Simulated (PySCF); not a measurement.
# One shape, several levels: C4H9Cl (2-chloro-2-methylpropane)

Aim: a comparison of 5 runs (HF/3-21G, HF/def2-SVP, HF/6-311+G**, BLYP/STO-3G, CAM-B3LYP/pcseg-1) of C4H9Cl (2-chloro-2-methylpropane). Input form: a Python script.

The calculation is run with PySCF 2.14.0.

### 1 Starting point

C4H9Cl has 14 atoms, charge 0, and is taken as a singlet. As SMILES, `CC(C)(C)Cl`. The shape is that of a PBE0-D4/def2-TZVP optimisation.

Bond lengths: C1–C2 1.516 Å, C2–C3 1.516 Å, C2–C4 1.516 Å, C2–Cl5 1.821 Å, C1–H6 1.091 Å, C1–H7 1.091 Å, C1–H8 1.094 Å, C3–H9 1.091 Å, C3–H10 1.091 Å, C3–H11 1.094 Å, C4–H12 1.094 Å, C4–H13 1.091 Å, C4–H14 1.091 Å. Some angles: C1–C2–C3 111.5°, C1–C2–C4 111.5°, C1–C2–Cl5 107.3°, C3–C2–C4 111.5°, C3–C2–Cl5 107.3°, C4–C2–Cl5 107.3°, C2–C1–H6 111.0°, C2–C1–H7 111.0°, C2–C1–H8 109.4°, C2–C3–H9 111.0°.

### 2 Energy and forces at HF/3-21G (run 1)

geometry.xyz

```xyz
14

C     -1.325910     0.550750     0.216490
C      0.118880     0.274420    -0.149880
C      0.968360     0.029210     1.081490
C      0.233390    -0.866490    -1.141460
Cl     0.766190     1.768450    -0.965930
H     -1.400450     1.399320     0.897950
H     -1.919640     0.767030    -0.672740
H     -1.750110    -0.328540     0.710670
H      0.912000     0.874080     1.769260
H      2.013220    -0.127740     0.810070
H      0.607350    -0.864120     1.600060
H     -0.146780    -1.785000    -0.684180
H      1.272490    -1.029390    -1.430860
H     -0.348990    -0.661980    -2.040930
```

job.py

```python
import pyscf.grad
from pyscf import gto, scf

molecule = gto.M(
    atom='geometry.xyz',
    spin=0,
    max_memory=1860,
    basis='3-21g',
    verbose=4,
    charge=0,
)

calc0 = scf.RHF(molecule)
calc0.conv_tol = 1e-10
calc0.kernel()
if not calc0.converged:
    calc0 = calc0.newton().run(calc0.mo_coeff, calc0.mo_occ)

e_final = calc0.e_tot
print('Final energy', e_final)
grad = calc0.Gradients().kernel()
dip = calc0.dip_moment()
pop, q = calc0.mulliken_pop()
```

Run with:

```bash
$ OMP_NUM_THREADS=1 python job.py
```

What it wrote:

```text
PySCF version 2.14.0

[... 68 lines left out ...]
converged SCF energy = -613.160669509472
Final energy -613.1606695094723
[... 11 lines left out ...]
Dipole moment(X, Y, Z, Debye): -1.02202, -2.35905,  1.28854
[... 82 lines left out ...]
charge of   13H =      0.22475
```

It took 3.3 s on 1 thread of Arm Neoverse V1, shared host; peak memory 0.14 GiB.

### 3 Energy and gradient at HF/def2-SVP (run 2)

calc.py

```python
from pyscf import gto, scf

molecule = gto.Mole()
molecule.atom = [
    ('C', (-1.325910, 0.550750, 0.216490)),
    ('C', (0.118880, 0.274420, -0.149880)),
    ('C', (0.968360, 0.029210, 1.081490)),
    ('C', (0.233390, -0.866490, -1.141460)),
    ('Cl', (0.766190, 1.768450, -0.965930)),
    ('H', (-1.400450, 1.399320, 0.897950)),
    ('H', (-1.919640, 0.767030, -0.672740)),
    ('H', (-1.750110, -0.328540, 0.710670)),
    ('H', (0.912000, 0.874080, 1.769260)),
    ('H', (2.013220, -0.127740, 0.810070)),
    ('H', (0.607350, -0.864120, 1.600060)),
    ('H', (-0.146780, -1.785000, -0.684180)),
    ('H', (1.272490, -1.029390, -1.430860)),
    ('H', (-0.348990, -0.661980, -2.040930)),
]
molecule.charge = 0
molecule.verbose = 3
molecule.max_memory = 1860
molecule.basis = 'def2-svp'
molecule.build()

hf = scf.RHF(molecule)
hf.conv_tol = 1e-10
hf.kernel()
if not hf.converged:
    hf = hf.newton().run(hf.mo_coeff, hf.mo_occ)

energy = hf.e_tot
print('E = %.10f Eh' % energy)
grad = hf.nuc_grad_method().kernel()
dip = hf.dip_moment()
pop, q = hf.mulliken_pop()
```

Run with:

```bash
$ OMP_NUM_THREADS=1 python calc.py
```

What it wrote:

```text
converged SCF energy = -615.965871894805
[... 9 lines left out ...]
Dipole moment(X, Y, Z, Debye): -0.81924, -1.89091,  1.03284
[... 134 lines left out ...]
charge of   13H =      0.04425
```

Wall time 16 s (1 thread of Arm Neoverse V1, shared host); peak memory 0.31 GiB.

Runs 3 to 4 aren't shown in full; the table further down has their settings and results.

### 4 Energy and gradient at CAM-B3LYP/pcseg-1 (run 5)

input.py

```python
# CC(C)(C)Cl
import pyscf.grad
from pyscf import gto, dft

mol = gto.Mole()
mol.atom = [
    ('C', (-1.325910, 0.550750, 0.216490)),
    ('C', (0.118880, 0.274420, -0.149880)),
    ('C', (0.968360, 0.029210, 1.081490)),
    ('C', (0.233390, -0.866490, -1.141460)),
    ('Cl', (0.766190, 1.768450, -0.965930)),
    ('H', (-1.400450, 1.399320, 0.897950)),
    ('H', (-1.919640, 0.767030, -0.672740)),
    ('H', (-1.750110, -0.328540, 0.710670)),
    ('H', (0.912000, 0.874080, 1.769260)),
    ('H', (2.013220, -0.127740, 0.810070)),
    ('H', (0.607350, -0.864120, 1.600060)),
    ('H', (-0.146780, -1.785000, -0.684180)),
    ('H', (1.272490, -1.029390, -1.430860)),
    ('H', (-0.348990, -0.661980, -2.040930)),
]
mol.verbose = 4
mol.spin = 0
mol.max_memory = 1860
mol.basis = 'pcseg-1'
mol.build()

myscf = dft.RKS(mol, xc='cam-b3lyp')
myscf.conv_tol = 1e-10
myscf.grids.level = 5
myscf.kernel()
if not myscf.converged:
    myscf = myscf.newton().run(myscf.mo_coeff, myscf.mo_occ)

e_final = myscf.e_tot
print('Final energy', e_final)
grad = myscf.Gradients().kernel()
myscf.analyze()
```

Run with:

```bash
$ OMP_NUM_THREADS=1 python input.py
```

What it wrote:

```text
PySCF version 2.14.0

[... 113 lines left out ...]
MO #9   energy= -7.25910705979668  occ= 2
[... 21 lines left out ...]
MO #31  energy= 0.14559300418875   occ= 0
[... 21 lines left out ...]
MO #53  energy= 0.676577153880365  occ= 0
[... 21 lines left out ...]
MO #75  energy= 1.49851147437575   occ= 0
[... 21 lines left out ...]
MO #97  energy= 2.40856825773331   occ= 0
[... 21 lines left out ...]
MO #119 energy= 3.38419657031826   occ= 0
[... 136 lines left out ...]
Dipole moment(X, Y, Z, Debye): -0.84475, -1.94987,  1.06504
```

Run time: 2 min. Hardware: 1 thread of Arm Neoverse V1, shared host; peak memory 1.3 GiB.

### 5 Overview of the runs

| run | level | integration grid | energy (Eh) | dipole moment (D) | HOMO energy (eV) | LUMO energy (eV) | wall time |
| --- | --- | --- | --- | --- | --- | --- | --- |
| 1 | HF/3-21G | – | -613.160670 | 2.88 | -11.47 | 5.39 | 3.3 s |
| 2 | HF/def2-SVP | – | -615.965872 | 2.31 | -11.42 | 4.47 | 16 s |
| 3 | HF/6-311+G** | – | -616.273236 | 2.55 | -11.56 | 1.84 | 56 s |
| 4 | BLYP/STO-3G | 5 | -610.979064 | 2.36 | -4.43 | 3.02 | 15 s |
| 5 | CAM-B3LYP/pcseg-1 | 5 | -617.928352 | 2.38 | -9.67 | 1.91 | 2 min |

### 6 Summary of results

| quantity | value |
| --- | --- |
| run 5: total energy | -617.92835 Eh |
| run 5: dipole moment | 2.38 D |
| run 5: HOMO energy | -9.67 eV |
| run 5: LUMO energy | 1.91 eV |
| run 5: HOMO–LUMO gap | 11.58 eV |
| run 5: largest force on an atom | 0.451 eV/Å |

What this shows: The dipole moment (its size) runs from 2.31 D (HF/def2-SVP) to 2.88 D (HF/3-21G). The HOMO–LUMO gap runs from 7.45 eV (BLYP/STO-3G) to 16.86 eV (HF/3-21G). The two ends differ in method and basis. Totals of different functionals can't be ranked against each other. In run 4 the basis is minimal, so the values are rough. All runs together took 3.5 min, the longest 2 min.
